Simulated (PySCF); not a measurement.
**Structure elucidation problem**

An unknown has the formula CHF$_{3}$O. Its calculated NMR data are:

¹H NMR (300 MHz, computed): δ 3.00 (br s, 1H).

¹³C{¹H} NMR (computed): δ 127.6 (q, J = 334.7 Hz).

PySCF 2.14.0 with density-fitted response routines calculation with GIAO PBE0/pcSseg-1 shieldings, structure optimised with PBE0-D3(BJ)/def2-SVP and spin–spin couplings from B3LYP/pcJ-1; one conformer, one averaged value for each set of equivalent atoms, no solvent, relativity neglected.

Referencing at the same level of theory: TMS for ¹H (31.27 ppm), ¹³C (184.41 ppm).

Deduce the structure.

## Answers


- The formula gives 0 degrees of unsaturation.
- Carbon types of the structure: 1 × C, leaving 1 H on heteroatoms.
- δC 127.6: CF3 carbon; 4 electronegative neighbours deshield it.
- δH 3.00: hydrogen on an alcohol oxygen; exchangeable, gas-phase position.

The compound is SMILES OC(F)(F)F.

The shifts were computed for this structure.

OH and NH positions are those of a molecule without intermolecular hydrogen bonds; in solution they move with solvent, concentration and temperature, and exchange usually removes their couplings. Common functionals overestimate the size of one-bond C–F couplings by tens of Hz; these are unscaled. Shifts are as computed. Against solution values, carbons near 30 ppm lie about +2 ppm off and those near 130 ppm about +5 ppm. Of 1211 compounds with measured shifts, 218 miss one by over three times the rms of a fit or turn the order of signals round; such compounds aren't used in these exercises.

Wall times with 6 atoms in the input: PBE0/pcSseg-1 NMR shielding, 6.6 s; B3LYP/pcJ-1 indirect spin-spin coupling, 16 s. They ran on one thread of Arm Neoverse N1. The times give a sense of scale, and aren't a controlled comparison. The hosts were shared with other jobs.
